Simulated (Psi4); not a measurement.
# SCAN/cc-pVDZ (sweep point 8) run of NOF (SMILES O=NF)

What is the vertical ionisation energy of NOF at SCAN/cc-pVDZ (sweep point 8)? The job is set up through a Python script.

The results are computed with Psi4 1.11.

4 further runs of the same task are left out: 4 set aside as unsound or not needed.

**1. The structure to begin with**

NOF: 3 atoms, total charge 0, spin state singlet. As SMILES, `O=NF`. The shape is that of a GFN2-xTB optimisation.

Bond lengths: O1–N2 1.139 Å, N2–F3 1.492 Å. Angles: O1–N2–F3 111.3°.

**2. The energy at SCAN/cc-pVDZ (sweep point 8)**

The input, job.py:

```python
import psi4

psi4.set_memory('1600 MB')
psi4.set_num_threads(1)
psi4.core.set_output_file('psi4.out', False)

mol = psi4.geometry("""
0 1
O      1.66530225     0.45933573     0.96725632
N      0.27829997    -0.91016769     0.05497213
F     -1.94362111     0.45085086    -1.02224735
units bohr
symmetry c1
""")

psi4.set_options({
    'reference': 'rks',
    'puream': True,
    'scf_type': 'pk',
    'dft_radial_points': 250,
    'dft_spherical_points': 1202,
})

energy_value = psi4.energy("scan/cc-pVDZ", molecule=mol)
print(f'total energy {energy_value:.8f} hartree = {energy_value * 27.211386:.5f} eV')
for k, v in sorted(psi4.core.scalar_variables().items()):
    print(f'{k:45s} {v:18.10f}')
```

Launch:

```bash
$ python job.py
```

psi4.out:

```text
[...]
  Running in c1 symmetry.
[...]
  Nuclear repulsion =   65.836732049838020
[...]
  Multiplicity = 1
[...]
  Nalpha       = 12
  Nbeta        = 12
[...]
    Number of basis functions: 42
[...]
   @RKS iter   1:  -229.60410067267404   -2.99134e-01   9.65988e-03 ADIIS/DIIS
[...]
   @RKS iter   9:  -229.65757678249915   -8.41368e-10   2.08744e-07 DIIS
[...]
    Orbital Energies [Eh]
    ---------------------
    Doubly Occupied:
       1A    -24.494114     2A    -19.109758     3A    -14.397875
       4A     -1.268856     5A     -1.123841     6A     -0.674200
       7A     -0.541553     8A     -0.523200     9A     -0.498732
      10A     -0.358113    11A     -0.340586    12A     -0.298657
[...]
  @RKS Final Energy:  -229.65757678249915
   => Energetics <=
    Nuclear Repulsion Energy =             65.8367320498380195
    One-Electron Energy =                -447.0637396500882232
    Two-Electron Energy =                 177.3238683338951205
    DFT Exchange-Correlation Energy =     -25.7544375161440762
    Empirical Dispersion Energy =           0.0000000000000000
    VV10 Nonlocal Energy =                  0.0000000000000000
    Total Energy =                       -229.6575767824991487
[...]
 Multipole Moments:
 ------------------------------------------------------------------------------------
     Multipole            Electronic (a.u.)      Nuclear  (a.u.)        Total (a.u.)
 ------------------------------------------------------------------------------------
 L = 1.  Multiply by 2.5417464519 to convert [e a0] to [Debye]
 Dipole X            :         -0.5618962            1.0280149            0.4661186
 Dipole Y            :          0.0535450           -0.1911438           -0.1375988
 Dipole Z            :         -0.0000000            0.0000000           -0.0000000
 Magnitude           :                                                    0.4860041
[...]
```

Standard output:

```text
total energy -229.65757678 hartree = -6249.30097 eV
CURRENT ENERGY                                   -229.6575767825
CURRENT REFERENCE ENERGY                         -229.6575767825
DD SOLVATION ENERGY                                 0.0000000000
DFT FUNCTIONAL TOTAL ENERGY                      -229.6575767825
DFT TOTAL ENERGY                                 -229.6575767825
DFT VV10 ENERGY                                     0.0000000000
DFT XC ENERGY                                     -25.7544375161
GRID ELECTRONS ALPHA                               12.0000000032
GRID ELECTRONS BETA                                12.0000000032
GRID ELECTRONS TOTAL                               24.0000000063
NUCLEAR REPULSION ENERGY                           65.8367320498
ONE-ELECTRON ENERGY                              -447.0637396501
PCM POLARIZATION ENERGY                             0.0000000000
PE ENERGY                                           0.0000000000
SCF ITERATION ENERGY                             -229.6575767825
SCF ITERATIONS                                      9.0000000000
SCF TOTAL ENERGY                                 -229.6575767825
TWO-ELECTRON ENERGY                               177.3238683339
XC GRID RADIAL POINTS                             250.0000000000
XC GRID SPHERICAL POINTS                         1202.0000000000
XC GRID TOTAL POINTS                           835051.0000000000
```

Wall time 22 s (1 thread of Intel Xeon 6975P-C (Granite Rapids), shared host); peak memory 1.1 GiB.

**3. The doublet cation, same level**

The input, calc.py:

```python
import psi4

psi4.set_memory('1600 MB')
psi4.set_num_threads(1)
psi4.set_output_file('run.log', False)

geom = psi4.geometry("""
1 2
O      1.66530225     0.45933573     0.96725632
N      0.27829997    -0.91016769     0.05497213
F     -1.94362111     0.45085086    -1.02224735
units au
symmetry c1
""")

psi4.set_options({
    'basis': 'cc-pVDZ',
    'reference': 'uks',
    'puream': True,
    'scf_type': 'pk',
    'dft_radial_points': 250,
    'dft_spherical_points': 1202,
    'maxiter': 150,
})

E = psi4.energy("SCAN")
print('E =', round(E, 9))
for k, v in sorted(psi4.core.scalar_variables().items()):
    print(f'{k:45s} {v:18.10f}')
```

Launch:

```bash
$ python calc.py
```

run.log:

```text
[...]
  Running in c1 symmetry.
[...]
  Nuclear repulsion =   65.836732049838020
[...]
  Multiplicity = 2
[...]
  Nalpha       = 12
  Nbeta        = 11
[...]
    Number of basis functions: 42
[...]
   @UKS iter   1:  -229.14564941962681    1.59317e-01   7.59255e-03 DIIS/ADIIS
[...]
   @UKS iter  11:  -229.18900441041188   -1.10363e-08   6.71867e-07 DIIS
[...]
   @S^2 Observed:                7.687404687E-01
[...]
    Orbital Energies [Eh]
    ---------------------
    Alpha Occupied:
       1A    -24.940508     2A    -19.555719     3A    -14.818248
       4A     -1.676418     5A     -1.544277     6A     -1.072208
       7A     -0.950949     8A     -0.907508     9A     -0.901431
      10A     -0.749936    11A     -0.738257    12A     -0.735161
    Alpha Virtual:
      13A     -0.544704    14A     -0.428241    15A     -0.042295
      16A      0.310143    17A      0.326380    18A      0.334516
      19A      0.455893    20A      0.515710    21A      0.569336
      22A      0.594979    23A      0.810083    24A      0.865981
      25A      0.904950    26A      1.223813    27A      1.230822
[...]
  @UKS Final Energy:  -229.18900441041188
   => Energetics <=
    Nuclear Repulsion Energy =             65.8367320498380195
    One-Electron Energy =                -437.4877085798115672
    Two-Electron Energy =                 167.7323633305404655
    DFT Exchange-Correlation Energy =     -25.2703912109787865
    Empirical Dispersion Energy =           0.0000000000000000
    VV10 Nonlocal Energy =                  0.0000000000000000
    Total Energy =                       -229.1890044104118829
[...]
 Multipole Moments:
 ------------------------------------------------------------------------------------
     Multipole            Electronic (a.u.)      Nuclear  (a.u.)        Total (a.u.)
 ------------------------------------------------------------------------------------
 L = 1.  Multiply by 2.5417464519 to convert [e a0] to [Debye]
 Dipole X            :         -0.4189593            1.0280149            0.6090556
 Dipole Y            :         -0.0719794           -0.1911438           -0.2631231
 Dipole Z            :         -0.0000000            0.0000000           -0.0000000
 Magnitude           :                                                    0.6634625
[...]
```

Standard output:

```text
E = -229.18900441
CURRENT ENERGY                                   -229.1890044104
CURRENT REFERENCE ENERGY                         -229.1890044104
DD SOLVATION ENERGY                                 0.0000000000
DFT FUNCTIONAL TOTAL ENERGY                      -229.1890044104
DFT TOTAL ENERGY                                 -229.1890044104
DFT VV10 ENERGY                                     0.0000000000
DFT XC ENERGY                                     -25.2703912110
GRID ELECTRONS ALPHA                               12.0000000034
GRID ELECTRONS BETA                                11.0000000044
GRID ELECTRONS TOTAL                               23.0000000078
NUCLEAR REPULSION ENERGY                           65.8367320498
ONE-ELECTRON ENERGY                              -437.4877085798
PCM POLARIZATION ENERGY                             0.0000000000
PE ENERGY                                           0.0000000000
SCF ITERATION ENERGY                             -229.1890044104
SCF ITERATIONS                                     11.0000000000
SCF TOTAL ENERGY                                 -229.1890044104
TWO-ELECTRON ENERGY                               167.7323633305
XC GRID RADIAL POINTS                             250.0000000000
XC GRID SPHERICAL POINTS                         1202.0000000000
XC GRID TOTAL POINTS                           835051.0000000000
```

Run time: 35 s. Hardware: 1 thread of Intel Xeon 6975P-C (Granite Rapids), shared host; peak memory 1.1 GiB.

**4. What came out**

At SCAN/cc-pVDZ (sweep point 8):

| quantity | value |
| --- | --- |
| singlet NOF: total energy | -229.65758 Eh |
| singlet NOF: dipole moment | 1.24 D |
| singlet NOF: HOMO energy | -8.13 eV |
| singlet NOF: LUMO energy | -4.22 eV |
| singlet NOF: HOMO–LUMO gap | 3.91 eV |
| doublet cation: total energy | -229.18900 Eh |
| doublet cation: HOMO energy (highest over α and β) | -19.58 eV |
| doublet cation: LUMO energy (lowest over α and β) | -17.29 eV |
| doublet cation: ⟨S²⟩ | 0.769 |
| vertical ionisation energy (to the doublet cation) | 12.751 eV |

The vertical ionisation energy comes to 12.75 eV (1230 kJ/mol). The negative HOMO energy of the first species, 8.13 eV, lies 4.62 eV below that difference.
